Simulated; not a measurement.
The gradient vanishes at this geometry of PH3.

```xyz
4

P      0.0000     0.0000     0.0000
H      1.3912     0.0000     0.0000
H     -0.6956     1.2049     0.0000
H     -0.6956    -1.2049     0.0000
```
Charge 0, spin multiplicity 1.

Question: Minimum or saddle, according to PBE-D3(BJ)/def2-TZVP, restricted as run?

Answer: First-order saddle, 1056i cm⁻¹. Harmonic wavenumbers (cm⁻¹): 1056i, 988, 988, 2525, 2605, 2605. The lowest imaginary mode moves mainly H2, H3, H4. Stepping along it and relaxing lowers the energy by 33.2 kcal/mol: the bonds are kept, in a shape that is pyramidal, angles summing to 277° (that point against this one: sorted bond angles differing by up to 28°), and the point group is then C3v (minimum). The finite-difference Hessian keeps the D3 coordination weights fixed.
